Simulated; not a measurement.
`CC(F)(Cl)Cl` + `C#C` → `C#CC(C)(F)Cl` + HCl  (formal exchange of groups at a C–Cl bond)

Calculated with an electronic-structure code (gas phase, PBE0-D4/def2-TZVP geometries, no zero-point term in ΔE). CCSD(T)/CBS is the MP2 limit (def2-TZVPP, def2-QZVPP) plus CCSD(T) − MP2 in def2-TZVPP, frozen cores. This one scheme is used for every species. DFT in def2-TZVPP. B3LYP here is the variant with VWN-RPA as its local correlation; programs differ in this.

`CC(F)(Cl)Cl`:

Cartesian coordinates in Å:
```
C -0.242 0.797 0.054
C 0.153 -0.652 0.017
F -0.427 -1.317 1.036
Cl -0.378 -1.419 -1.495
Cl 1.911 -0.839 0.184
H 0.083 1.226 1.003
H -1.326 0.870 -0.031
H 0.226 1.334 -0.768
```

`C#C`:

```xyz
4

C     0.528   -0.101   -0.262
C    -0.528    0.101    0.262
H     1.468   -0.282   -0.729
H    -1.468    0.282    0.729
```

`C#CC(C)(F)Cl`:

```xyz
10

C    -0.382    1.058   -2.007
C    -0.458    0.436   -0.986
C    -0.506   -0.295    0.270
C     0.799   -0.267    1.027
F    -1.491    0.230    1.060
Cl   -0.965   -1.998   -0.079
H    -0.326    1.606   -2.919
H     1.593   -0.703    0.423
H     0.688   -0.835    1.951
H     1.048    0.769    1.260
```

HCl:

Z-matrix (Å, degrees):
```
Cl
H 1 1.279
```

(1) Is it downhill or uphill in electronic energy at CCSD(T)/CBS, and by how much? (An estimate is asked.)

(2) What do these levels give: B3LYP-D4, ωB97X-V, ωB97M-V, B2PLYP, PBE, PBE0, HF/def2-TZVPP, CCSD/def2-TZVPP, CCSD(T)/def2-TZVPP, MP2/def2-QZVPP, HF/CBS(def2), CCSD/CBS(def2)? (Best estimate.)

Largest T1 diagnostic among the species: 0.013.

Results:

(1) Computed: Downhill: ΔE = -7.1 kcal/mol.

(2) The program gave: B3LYP-D4 -7.7, ωB97X-V -6.8, ωB97M-V -6.6, B2PLYP -7.6, PBE -7.1, PBE0 -7.6, HF/def2-TZVPP -8.0, CCSD/def2-TZVPP -8.6, CCSD(T)/def2-TZVPP -8.3, MP2/def2-QZVPP -7.9, HF/CBS(def2) -8.0, CCSD/CBS(def2) -7.3 kcal/mol.

Wall-clock times of runs on species here (2 to 10 atoms): B97M-V/def2-TZVPP single point (3 runs), 0.7 to 3.1 s each on 2 to 4 threads; wB97X-V/def2-TZVPP single point (4 runs), 0.6 to 7.5 s each on 2 to 4 threads; PBE0-D4/def2-TZVP vibrational analysis (3 runs), 1.5 to 52 s each on 2 to 4 threads; MP2/def2-QZVPP single point (2 runs), 9 to 23 s each on 4 threads. They ran on Arm Neoverse V1 or Intel Xeon 6975P-C (where recorded). Some hosts were shared, so the times are rough. The program was a development build.
